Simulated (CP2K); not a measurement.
# GFN1-xTB run of SiH2OF (SMILES O[SiH]F)

What is the vertical electron affinity of SiH2OF at GFN1-xTB? 

The results are computed with CP2K 2026.2.

2 further runs of the same task are left out: 2 set aside as unsound or not needed.

## Step 1: The system as given

SiH2OF has 5 atoms, charge 0, and is taken as a doublet. SMILES: `O[SiH]F`. The coordinates come from a PBE0-D4/def2-TZVP relaxation. This is one conformer, not always the lowest.

Bond lengths: O1–Si2 1.636 Å, Si2–F3 1.603 Å, O1–H4 0.959 Å, Si2–H5 1.490 Å. Angles: O1–Si2–F3 110.5°, O1–Si2–H5 105.3°, F3–Si2–H5 107.6°, Si2–O1–H4 119.2°.

## Step 2: A single-point energy at GFN1-xTB

The input, job.inp:

```
&GLOBAL
 PROJECT job
 RUN_TYPE ENERGY
 PRINT_LEVEL MEDIUM
&END GLOBAL
&FORCE_EVAL
 METHOD Quickstep
 &DFT
  CHARGE 0
  MULTIPLICITY 2
  UKS T
  &QS
   METHOD XTB
   EPS_DEFAULT 1.0E-10
   &XTB
    GFN_TYPE TBLITE
    &TBLITE
     METHOD GFN1
    &END TBLITE
    CHECK_ATOMIC_CHARGES F
   &END XTB
  &END QS
  &POISSON
   PERIODIC NONE
   POISSON_SOLVER ANALYTIC
  &END POISSON
  &SCF
   SCF_GUESS ATOMIC
   EPS_SCF 1.0E-07
   MAX_SCF 150
   ADDED_MOS 4
   &DIAGONALIZATION
    ALGORITHM STANDARD
   &END DIAGONALIZATION
   &MIXING
    METHOD DIRECT_P_MIXING
    ALPHA 0.4
   &END MIXING
   &SMEAR ON
    METHOD FERMI_DIRAC
    ELECTRONIC_TEMPERATURE [K] 300
   &END SMEAR
  &END SCF
  &PRINT
   &MOMENTS
    PERIODIC F
    REFERENCE COM
    MAX_MOMENT 1
   &END MOMENTS
   &MO ON
    ENERGIES T
    OCCUPATION_NUMBERS T
    NDIGITS 6
    &EACH
     QS_SCF 0
    &END EACH
    ADD_LAST NUMERIC
   &END MO
   &HIRSHFELD OFF
   &END HIRSHFELD
  &END PRINT
 &END DFT
 &SUBSYS
  &CELL
   ABC [angstrom] 15.3 14.5 12.8
   PERIODIC NONE
  &END CELL
  &COORD
   O     -0.615200    -0.884600    -0.276300
   Si     0.283900     0.245700     0.493100
   F      0.207000     1.646500    -0.283100
   H     -1.564500    -0.765100    -0.338000
   H      1.688800    -0.242600     0.404400
  &END COORD
  &TOPOLOGY
   &CENTER_COORDINATES
   &END CENTER_COORDINATES
  &END TOPOLOGY
 &END SUBSYS
&END FORCE_EVAL
```

On the command line:

```console
$ OMP_NUM_THREADS=1 cp2k.psmp -i job.inp -o job.out
```

Standard output:

```text
CP2K| version string:                                       CP2K version 2026.2
[...]
 GLOBAL| Method name                                                        CP2K
[...]
 GLOBAL| Run type                                                         ENERGY
[...]
                             - Atoms:                                          5
[...]
                             - Spherical basis functions:                     21
[...]
 Number of electrons:                                                         10
[...]
  *** SCF run converged in    16 steps ***
[...]
  Fermi energy:                                                -0.31804452836198
[...]
 TB_DIPOLE| Moment [Debye]         -1.04094138      -0.59082581       1.40385834
 TB_DIPOLE| Derivative [a.u.]       0.00000000       0.00000000       0.00000000
[...]
 ENERGY| Total FORCE_EVAL ( QS ) energy [hartree]            -12.852398701920267
[...]
```

It took 0.32 s on 1 thread of Arm Neoverse V1, shared host.

## Step 3: The singlet anion

The input, molecule.inp:

```
&GLOBAL
    PROJECT molecule
    RUN_TYPE ENERGY
    PRINT_LEVEL MEDIUM
&END GLOBAL

&FORCE_EVAL
    METHOD QUICKSTEP
    &DFT
        CHARGE -1
        MULTIPLICITY 1
        &QS
            METHOD XTB
            EPS_DEFAULT 1.0E-10
            &XTB
                GFN_TYPE TBLITE
                &TBLITE
                    METHOD GFN1
                &END TBLITE
                CHECK_ATOMIC_CHARGES F
            &END XTB
        &END QS
        &POISSON
            PERIODIC NONE
            POISSON_SOLVER ANALYTIC
        &END POISSON
        &SCF
            SCF_GUESS ATOMIC
            EPS_SCF 1.0E-07
            MAX_SCF 150
            ADDED_MOS 4
            &DIAGONALIZATION
                ALGORITHM STANDARD
            &END DIAGONALIZATION
            &MIXING
                METHOD DIRECT_P_MIXING
                ALPHA 0.4
            &END MIXING
            &SMEAR ON
                METHOD FERMI_DIRAC
                ELECTRONIC_TEMPERATURE [K] 300
            &END SMEAR
        &END SCF
        &PRINT
            &MOMENTS
                PERIODIC F
                REFERENCE COM
                MAX_MOMENT 1
            &END MOMENTS
            &MO ON
                ENERGIES T
                OCCUPATION_NUMBERS T
                NDIGITS 6
                &EACH
                    QS_SCF 0
                &END EACH
                ADD_LAST NUMERIC
            &END MO
            &HIRSHFELD OFF
            &END HIRSHFELD
        &END PRINT
    &END DFT
    &SUBSYS
        &CELL
            ABC [angstrom] 15.3 14.5 12.8
            PERIODIC NONE
        &END CELL
        &COORD
            O     -0.615200    -0.884600    -0.276300
            Si     0.283900     0.245700     0.493100
            F      0.207000     1.646500    -0.283100
            H     -1.564500    -0.765100    -0.338000
            H      1.688800    -0.242600     0.404400
        &END COORD
        &TOPOLOGY
            &CENTER_COORDINATES
            &END CENTER_COORDINATES
        &END TOPOLOGY
    &END SUBSYS
&END FORCE_EVAL
```

On the command line:

```console
$ OMP_NUM_THREADS=1 cp2k.psmp -i molecule.inp > molecule.out 2>&1
```

Standard output:

```text
CP2K| version string:                                       CP2K version 2026.2
[...]
 GLOBAL| Method name                                                        CP2K
[...]
 GLOBAL| Run type                                                         ENERGY
[...]
                             - Atoms:                                          5
[...]
                             - Spherical basis functions:                     21
[...]
 Number of electrons:                                                         20
[...]
  *** SCF run converged in    12 steps ***
[...]
  Fermi energy:                                                 0.02679679853715
[...]
 TB_DIPOLE| Moment [Debye]         -2.11198724       0.30511677      -0.13320738
 TB_DIPOLE| Derivative [a.u.]       0.00000000       0.00000000       0.00000000
[...]
 ENERGY| Total FORCE_EVAL ( QS ) energy [hartree]            -13.043449584213620
[...]
```

Wall time 0.3 s (1 thread of Arm Neoverse V1, shared host).

## Step 4: Outcome

At GFN1-xTB:

| quantity | value |
| --- | --- |
| doublet SiH2OF: total energy | -12.85240 Eh |
| doublet SiH2OF: dipole moment (from atomic charges alone) | 1.84 D |
| doublet SiH2OF: HOMO energy (highest over α and β) | -8.94 eV |
| doublet SiH2OF: LUMO energy (lowest over α and β) | -8.37 eV |
| singlet anion: total energy | -13.04345 Eh |
| singlet anion: HOMO energy | -2.72 eV |
| singlet anion: LUMO energy | 1.63 eV |
| singlet anion: HOMO–LUMO gap | 4.34 eV |
| vertical electron affinity (to the singlet anion) | 5.199 eV |

In words: At fixed nuclei the extra electron is bound by 5.20 eV (502 kJ/mol). A minimal valence basis can't be trusted even for the sign of an electron affinity. xTB total energies overstate such differences by several eV unless an empirical shift is taken off; none is applied here. The dipole (doublet SiH2OF) comes from point charges on the atoms alone, without atomic dipoles, so it is partial.
